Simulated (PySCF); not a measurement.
**Where the electron goes**

Species: C5H7F.
Structure used (PBE0-D3(BJ)/def2-SVP), in Å, numbered top down from 1:
```
atom  x, y, z in Å
F1     1.1207    1.7927   -0.6540
C2     0.9906    0.7920    0.2755
C3     1.0960   -0.6512   -0.2661
C4    -0.2959   -0.9194    0.2947
C5    -1.2703    0.0154   -0.3362
C6    -0.4102    0.5253    0.7772
H7     1.7036    0.9927    1.0910
H8     1.9016   -1.2256    0.2116
H9     1.1960   -0.7297   -1.3601
H10   -0.6056   -1.8251    0.8201
H11   -1.1083    0.3732   -1.3590
H12   -2.3189   -0.1354   -0.0686
H13   -0.8339    0.9155    1.7055
```

Computed, not measured: TDDFT CAM-B3LYP/def2-SVPD, vertical, gas phase, core orbitals frozen in the response (PySCF 2.14.0, density-fitted response routines).

Kohn–Sham orbitals with the atoms that hold most of them (Löwdin shares over 4%, at most four atoms; ? is withheld):

| orbital | ε (eV) | atoms |
| --- | --- | --- |
| LUMO+2 | 2.04 | C5 27%, H11 18%, H12 16%, F1 7% |
| LUMO+1 | 1.85 | C4 14%, H10 13%, C2 11%, H7 9% |
| LUMO | ? | ? |
| HOMO | -9.27 | ? |
| HOMO-1 | -9.90 | C5 29%, C6 23%, C4 14%, C3 8% |
| HOMO-2 | -10.52 | F1 28%, C2 19%, C3 18%, C6 14% |
| HOMO-3 | -10.93 | F1 23%, C4 19%, C6 12%, C3 10% |

Q: Give the leading atoms of the LUMO.

A: C4 (bonded to 3 C and H) 12%; C6 (bonded to 3 C and H) 12%; H8 (bonded to C) 10%; H13 (bonded to C) 10%. By element: carbon 23% or more, hydrogen 20% or more.

Q: Which atoms hold the HOMO, and with what shares?

A: C4 (bonded to 3 C and H) 30%; C6 (bonded to 3 C and H) 25%; C5 (bonded to 2 C and 2 H) 11%; C3 (bonded to 2 C and 2 H) 9%.

Q: What is the LUMO energy, and the HOMO–LUMO gap?

A: ε(LUMO) = 1.42 eV; the gap is 10.70 eV (0.3930 hartree).

Q: The HOMO–LUMO gap is 10.70 eV. Where does the response calculation put the lowest singlet, and from which orbitals?

A: S1 is at 7.61 eV (f = 0.0016), 3.09 eV below the gap, made of HOMO→LUMO (93%). Without the coupling terms of the response equations the lowest excitation would equal the gap.

Q: One configuration dominates each of S1, S2, S3 and S6. Which, and how do the shares of the two leading atoms of either orbital change from the occupied to the empty one?

A: 
- S1 (7.61 eV, f 0.0016), HOMO→LUMO (93%): C4 30% → 12%, C6 25% → 12%
- S2 (8.05 eV, f 0.023), HOMO→LUMO+1 (94%): C4 30% → 14%, C6 25% → at most 10%, H10 at most 10% → 13%
- S3 (8.27 eV, f 0.0022), HOMO-1→LUMO (88%): C5 29% → at most 10%, C6 23% → 12%, C4 14% → 12%
- S6 (8.68 eV, f 0.014), HOMO-1→LUMO+1 (86%): C5 29% → at most 10%, C6 23% → at most 10%, C4 14% → 14%, H10 at most 9% → 13%

Time: 20 s wall (grids of density and orbitals included); peak memory 0.82 GiB. Hardware: one thread, Intel Xeon 6975P-C (x86_64), on a shared host.
